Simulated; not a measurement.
C$_{2}$H$_{6}$O, charge -1, doublet, at the geometry of the source list (a state made from the parent by changing its charge; the spin is typed, not shown lowest) (a gas-phase anion, which may not be bound at this level). Base run: PBE0/3-21G.

Input for the program:
Input:
```yaml
crystal:
  periodic: [false, false, false]
  atoms:
    - {symbol: C, position_ang: [-0.86930000, 0.22680000, 0.20460000]}
    - {symbol: C, position_ang: [0.39090000, -0.35480000, -0.42720000]}
    - {symbol: O, position_ang: [1.55550000, 0.35850000, -0.07850000]}
    - {symbol: H, position_ang: [-1.74190000, -0.32460000, -0.13350000]}
    - {symbol: H, position_ang: [-0.98010000, 1.27070000, -0.07670000]}
    - {symbol: H, position_ang: [-0.81650000, 0.16210000, 1.29060000]}
    - {symbol: H, position_ang: [0.49360000, -1.41380000, -0.14560000]}
    - {symbol: H, position_ang: [0.33390000, -0.29170000, -1.51610000]}
    - {symbol: H, position_ang: [1.63380000, 0.36670000, 0.88230000]}
basis:
  gaussian:
    orbitals: 3-21G.json
hamiltonian:
  xc: pbe0
total_charge: -1
magnetization: {spin_polarized: true, initial_magnetization: 1}
```
The basis file holds 3-21G in the JSON format of the Basis Set Exchange.

The bond that is stretched is that between atoms 8 and 2. A test that says stable can miss a lower solution.

Each row names what was changed in the base input (with any setting that the change needs).

```
change                                                           ΔE vs base (mEh)  <S^2>       stability test says
---------------------------------------------------------------  ----------------  -----  ------------------------
base                                                                        0.000  0.751                   minimum
spin_polarized = on; lower_state_search = off                               0.000  0.751  undecided (no full test)
spin_polarized = on; lower_state_search = standard                          0.000  0.751                   minimum
bond × 1.25                                                                14.928  0.752                   minimum
spin_polarized = on; lower_state_search = off; bond × 1.25                 14.928  0.752  undecided (no full test)
spin_polarized = on; lower_state_search = standard; bond × 1.25            14.928  0.752                   minimum
bond × 1.5                                                                  1.615  0.752                   minimum
spin_polarized = on; lower_state_search = off; bond × 1.5                   1.615  0.752  undecided (no full test)
spin_polarized = on; lower_state_search = standard; bond × 1.5              1.615  0.752                   minimum
bond × 1.8                                                                 -5.743  0.753                   minimum
spin_polarized = on; lower_state_search = off; bond × 1.8                  -5.743  0.753  undecided (no full test)
spin_polarized = on; lower_state_search = standard; bond × 1.8             -5.743  0.753                   minimum
bond × 2.2                                                                 -4.721  0.754                   minimum
spin_polarized = on; lower_state_search = off; bond × 2.2                  -4.721  0.754  undecided (no full test)
spin_polarized = on; lower_state_search = standard; bond × 2.2             -4.721  0.754                   minimum
bond × 3.0                                                                  3.227  0.754                   minimum
spin_polarized = on; lower_state_search = off; bond × 3.0                   3.227  0.754  undecided (no full test)
spin_polarized = on; lower_state_search = standard; bond × 3.0              3.227  0.754                   minimum
```

A gas-phase anion may not be bound at this level; its values then depend on the basis.

On stretching, the SCF can end on different states; <S^2> shows the spin contamination of each.
